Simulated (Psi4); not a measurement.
# U-wB97X-V/def2-SVPD run of CH5BN (SMILES B[N]C)

Aim: the vertical ionisation energy of CH5BN at U-wB97X-V/def2-SVPD, from 2 runs. 

Program for the calculation: Psi4 1.11.

### 1 Starting point

CH5BN: 8 atoms, total charge 0, spin state doublet. As SMILES, `B[N]C`. Geometry: relaxed at PBE0-D4/def2-TZVP.

Bond lengths: B1–N2 1.332 Å, N2–C3 1.390 Å, B1–H4 1.210 Å, B1–H5 1.203 Å, C3–H6 1.096 Å, C3–H7 1.096 Å, C3–H8 1.102 Å. Angles: B1–N2–C3 164.6°, N2–B1–H4 118.7°, N2–B1–H5 121.1°, N2–C3–H6 112.2°, N2–C3–H7 112.2°, N2–C3–H8 109.0°, H4–B1–H5 120.3°, H6–C3–H7 109.2°, H6–C3–H8 107.0°, H7–C3–H8 107.0°.

### 2 A single-point energy at U-wB97X-V/def2-SVPD

Input file ch5bn.xyz:

```xyz
8
CH5BN
B     -0.373900     1.096100    -0.965000
N      0.058500     0.275600    -0.008700
C      0.339600    -0.835900     0.776800
H     -1.007800     0.632300    -1.885400
H     -0.143000     2.276400    -0.921600
H     -0.096400    -0.755000     1.778600
H      1.416200    -1.018200     0.865300
H     -0.101000    -1.728600     0.304400
```

Input file run.py:

```python
import numpy as np
from ase.calculators.psi4 import Psi4
from ase.io import read

a = read('ch5bn.xyz')
calc = Psi4(atoms=a, method='wb97x-v', basis='def2-SVPD', memory='2200MB', num_threads=1, charge=0, multiplicity=2, label='ch5bn', reference='uks')
calc.psi4.set_options({'puream': True, 'e_convergence': 1e-09, 'd_convergence': 1e-08, 'scf_type': 'pk', 'dft_radial_points': 99, 'dft_spherical_points': 590, 'maxiter': 100})
a.calc = calc

print(f'energy: {a.get_potential_energy():.6f} eV')
```

Run with:

```bash
$ python run.py
```

ch5bn.dat:

```text
=> Loading Basis Set <=

    Name: DEF2-SVPD
    Role: ORBITAL
    Keyword: BASIS

         ---------------------------------------------------------
                                   SCF
                              UKS Reference
                        1 Threads,   2098 MiB Core
         ---------------------------------------------------------

  ==> Geometry <==

    Molecular point group: c1
    Full point group: C1

    Geometry (in Angstrom), charge = 0, multiplicity = 2:

       Center              X                  Y                   Z               Mass
    ------------   -----------------  -----------------  -----------------  -----------------
         B           -0.394030853031     0.970111504847    -0.934518314418    11.009305360000
         N            0.038369146969     0.149611504847     0.021781685582    14.003074004430
         C            0.319469146969    -0.961888495153     0.807281685582    12.000000000000
         H           -1.027930853031     0.506311504847    -1.854918314418     1.007825032230
         H           -0.163130853031     2.150411504847    -0.891118314418     1.007825032230
         H           -0.116530853031    -0.880988495153     1.809081685582     1.007825032230
         H            1.396069146969    -1.144188495153     0.895781685582     1.007825032230
         H           -0.121130853031    -1.854588495153     0.334881685582     1.007825032230

  Running in c1 symmetry.

  Rotational constants: A =      2.97079  B =      0.28018  C =      0.26918 [cm^-1]
  Rotational constants: A =  89062.16943  B =   8399.63855  C =   8069.94029 [MHz]
  Nuclear repulsion =   63.858645311702894

  Charge       = 0
  Multiplicity = 2
  Electrons    = 23
  Nalpha       = 12
  Nbeta        = 11

  ==> Algorithm <==

  SCF Algorithm Type is PK.
  DIIS enabled.
  MOM disabled.
  Fractional occupation disabled.
  Guess Type is SAD.
  Energy threshold   = 1.00e-09
  Density threshold  = 1.00e-08
  Integral threshold = 1.00e-12

  ==> Primary Basis <==

  Basis Set: DEF2-SVPD
    Blend: DEF2-SVPD
    Number of shells: 44
    Number of basis functions: 100
    Number of Cartesian functions: 106
    Spherical Harmonics?: true
    Max angular momentum: 2

  ==> DFT Potential <==

   => LibXC <=

    Version 7.1.2

   => Composite Functional: WB97X-V <=

    wB97X-V Hyb-GGA Exchange-Correlation Functional

    Deriv               =              1
    GGA                 =           TRUE
    Meta                =          FALSE

    Exchange Hybrid     =           TRUE
    MP2 Hybrid          =          FALSE

   => Exchange-Correlation Functionals <=

    1.0000   wB97X-V range-separated functional

   => Exact (HF) Exchange <=

    0.8330            HF,LR [omega = 0.3000]
    0.1670               HF

   => LibXC Density Thresholds  <==

    XC_HYB_GGA_XC_WB97X_V:  1.00E-14

   => VV10 Non-Local Parameters <=

    VV10 B              =     6.0000E+00
    VV10 C              =     1.0000E-02

   => Molecular Quadrature <=

    Radial Scheme          =       TREUTLER
    Pruning Scheme         =           NONE
    Nuclear Scheme         =       TREUTLER

    Blocking Scheme        =         OCTREE
    BS radius alpha        =              1
    Pruning alpha          =              1
    Radial Points          =             99
    Spherical Points       =            590
    Total Points           =         447751
    Total Blocks           =           3222
    Max Points             =            256
    Max Functions          =            100
    Weights Tolerance      =       1.00E-15

  ==> Integral Setup <==

  Using in-core PK algorithm.
   Calculation information:
      Number of atoms:                   8
      Number of AO shells:              44
      Number of primitives:             72
      Number of atomic orbitals:       106
      Number of basis functions:       100

      Integral cutoff                 1.00e-12
      Number of threads:                 1

  Performing in-core PK
  Using 38261325 doubles for integral storage.
  We computed 486780 shell quartets total.
  Whereas there are 490545 unique shell quartets.

  Computing range-separated integrals for PK
  We computed 486780 wK shell quartets total.
  Whereas there are 490545 wK unique shell quartets.

  ==> DiskJK: Disk-Based J/K Matrices <==

    J tasked:                  Yes
    K tasked:                  Yes
    wK tasked:                 Yes
    Omega:               3.000E-01
    Memory [MiB]:              762
    Schwarz Cutoff:          1E-12

  Cached 50.0% of DFT collocation blocks in 0.586 [GiB].

  Minimum eigenvalue in the overlap matrix is 1.0197488323E-04.
  Reciprocal condition number of the overlap matrix is 1.1668375813E-05.
    Using symmetric orthogonalization.

  ==> Pre-Iterations <==

  SCF Guess: Superposition of Atomic Densities via on-the-fly atomic UHF (no occupation information).

   -------------------------
    Irrep   Nso     Nmo
   -------------------------
     A        100     100
   -------------------------
    Total     100     100
   -------------------------

  ==> Iterations <==

                        Total Energy        Delta E     RMS |[F,P]|

   @UKS iter SAD:  -119.71647385390949   -1.19716e+02   0.00000e+00
   @UKS iter   1:  -120.43014130599880   -7.13667e-01   4.39658e-03 DIIS/ADIIS
   @UKS iter   2:  -120.46166575467794   -3.15244e-02   4.12702e-03 DIIS/ADIIS
   @UKS iter   3:  -120.54000375497023   -7.83380e-02   6.46542e-04 DIIS/ADIIS
   @UKS iter   4:  -120.54303194761421   -3.02819e-03   2.21752e-04 DIIS/ADIIS
   @UKS iter   5:  -120.54387093882563   -8.38991e-04   7.79146e-05 DIIS
   @UKS iter   6:  -120.54402281353039   -1.51875e-04   3.97888e-05 DIIS
   @UKS iter   7:  -120.54406299666262   -4.01831e-05   1.22679e-05 DIIS
   @UKS iter   8:  -120.54406745339813   -4.45674e-06   4.19424e-06 DIIS
   @UKS iter   9:  -120.54406800901694   -5.55619e-07   1.48608e-06 DIIS
   @UKS iter  10:  -120.54406807824351   -6.92266e-08   6.05701e-07 DIIS
   @UKS iter  11:  -120.54406809101468   -1.27712e-08   2.47131e-07 DIIS
   @UKS iter  12:  -120.54406809330634   -2.29166e-09   7.37250e-08 DIIS
   @UKS iter  13:  -120.54406809349466   -1.88322e-10   2.19635e-08 DIIS
   @UKS iter  14:  -120.54406809350220   -7.54596e-12   9.52759e-09 DIIS
  Energy and wave function converged.

  ==> Post-Iterations <==

   Electrons on quadrature grid:
      Nalpha   =   12.0000001936 ; deviation = 1.936e-07
      Nbeta    =   11.0000002696 ; deviation = 2.696e-07
      Ntotal   =   23.0000004633 ; deviation = 4.633e-07

   @Spin Contamination Metric:   7.954907612E-03
   @S^2 Expected:                7.500000000E-01
   @S^2 Observed:                7.579549076E-01
   @S   Expected:                5.000000000E-01
   @S   Observed:                5.000000000E-01

    Orbital Energies [Eh]
    ---------------------

    Alpha Occupied:

       1A    -14.445552     2A    -10.335675     3A     -6.840711
       4A     -1.027825     5A     -0.813987     6A     -0.636351
       7A     -0.587015     8A     -0.571360     9A     -0.524802
      10A     -0.479366    11A     -0.389821    12A     -0.348343

    Alpha Virtual:

      13A      0.074998    14A      0.095665    15A      0.107548
      16A      0.156365    17A      0.164022    18A      0.180829
      19A      0.186589    20A      0.191784    21A      0.204568
      22A      0.220247    23A      0.236286    24A      0.253084
      25A      0.257249    26A      0.268679    27A      0.325075
      28A      0.328157    29A      0.338386    30A      0.359232
      31A      0.362160    32A      0.386517    33A      0.407037
      34A      0.409470    35A      0.415943    36A      0.420416
      37A      0.434143    38A      0.444147    39A      0.448652
      40A      0.454671    41A      0.462733    42A      0.474419
      43A      0.500104    44A      0.514090    45A      0.534140
      46A      0.557206    47A      0.568684    48A      0.576372
      49A      0.590405    50A      0.613888    51A      0.662631
      52A      0.677762    53A      0.698519    54A      0.733943
      55A      0.817939    56A      0.845871    57A      0.956268
      58A      0.969163    59A      1.014697    60A      1.031502
      61A      1.060624    62A      1.079866    63A      1.082686
      64A      1.119982    65A      1.148112    66A      1.323361
      67A      1.329024    68A      1.404723    69A      1.441073
      70A      1.479603    71A      1.503370    72A      1.595925
      73A      1.645540    74A      1.678511    75A      1.747572
      76A      1.753226    77A      1.785192    78A      1.934048
      79A      1.957533    80A      1.984245    81A      2.029019
      82A      2.034807    83A      2.073976    84A      2.131191
      85A      2.137248    86A      2.211658    87A      2.358648
      88A      2.434681    89A      2.461233    90A      2.469693
      91A      2.522315    92A      2.554135    93A      2.735610
      94A      2.826549    95A      2.864099    96A      2.957699
      97A      3.082210    98A      3.174496    99A      3.266939
     100A      3.510684

    Beta Occupied:

       1A    -14.430829     2A    -10.336267     3A     -6.841860
       4A     -0.994688     5A     -0.798786     6A     -0.623102
       7A     -0.566001     8A     -0.554033     9A     -0.508180
      10A     -0.444612    11A     -0.373004

    Beta Virtual:

      12A     -0.020421    13A      0.076004    14A      0.098510
      15A      0.108368    16A      0.158079    17A      0.166339
      18A      0.181190    19A      0.188129    20A      0.192226
      21A      0.206995    22A      0.222252    23A      0.239441
      24A      0.254588    25A      0.269280    26A      0.270946
      27A      0.324238    28A      0.329994    29A      0.344387
      30A      0.363874    31A      0.368733    32A      0.388729
      33A      0.410127    34A      0.412245    35A      0.418717
      36A      0.423049    37A      0.435243    38A      0.443485
      39A      0.450148    40A      0.461487    41A      0.463616
      42A      0.477444    43A      0.504459    44A      0.515825
      45A      0.536251    46A      0.559626    47A      0.571303
      48A      0.587004    49A      0.594042    50A      0.618367
      51A      0.668404    52A      0.684188    53A      0.701413
      54A      0.738556    55A      0.818554    56A      0.852606
      57A      0.968266    58A      0.976494    59A      1.024635
      60A      1.033277    61A      1.065077    62A      1.083308
      63A      1.091673    64A      1.125729    65A      1.156429
      66A      1.329750    67A      1.330176    68A      1.437181
      69A      1.446025    70A      1.485601    71A      1.511366
      72A      1.599945    73A      1.647463    74A      1.687949
      75A      1.755814    76A      1.757913    77A      1.800875
      78A      1.943395    79A      1.965576    80A      1.995632
      81A      2.033273    82A      2.042729    83A      2.079179
      84A      2.139606    85A      2.144302    86A      2.218793
      87A      2.369680    88A      2.450847    89A      2.482397
      90A      2.493512    91A      2.558566    92A      2.578329
      93A      2.748001    94A      2.836945    95A      2.875429
      96A      2.967148    97A      3.098378    98A      3.177632
      99A      3.289289   100A      3.531283

    Final Occupation by Irrep:
              A
    DOCC [    11 ]
    SOCC [     1 ]
    NA   [    12 ]
    NB   [    11 ]

  @UKS Final Energy:  -120.54406809350220

   => Energetics <=

    Nuclear Repulsion Energy =             63.8586453117028938
    One-Electron Energy =                -287.1806372757189365
    Two-Electron Energy =                 115.0506504888389543
    DFT Exchange-Correlation Energy =     -12.3652095357384493
    Empirical Dispersion Energy =           0.0000000000000000
    VV10 Nonlocal Energy =                  0.0924829174133206
    Total Energy =                       -120.5440680935022044

  UHF NO Occupations:
  HONO-2 :   10  A 1.9987167
  HONO-1 :   11  A 1.9985904
  HONO-0 :   12  A 1.0000000
  LUNO+0 :   13  A 0.0014096
  LUNO+1 :   14  A 0.0012833
  LUNO+2 :   15  A 0.0005860
  LUNO+3 :   16  A 0.0003385

Computation Completed

Properties will be evaluated at   0.000000,   0.000000,   0.000000 [a0]

Properties computed using the SCF density matrix

 Multipole Moments:

 ------------------------------------------------------------------------------------
     Multipole            Electronic (a.u.)      Nuclear  (a.u.)        Total (a.u.)
 ------------------------------------------------------------------------------------

 L = 1.  Multiply by 2.5417464519 to convert [e a0] to [Debye]
 Dipole X            :         -0.1719606            0.3450458            0.1730853
 Dipole Y            :          1.4314534           -2.0721516           -0.6406982
 Dipole Z            :         -0.6952738            1.1664878            0.4712140
 Magnitude           :                                                    0.8139381

 ------------------------------------------------------------------------------------

	total time  =        151 seconds =       2.52 minutes
```

On the terminal:

```text
energy: -3280.171170 eV
```

Wall time 2.6 min (1 thread of Intel Xeon Platinum 8488C (Sapphire Rapids), shared host); peak memory 1.1 GiB.

(Continued in part 2 of 2.)
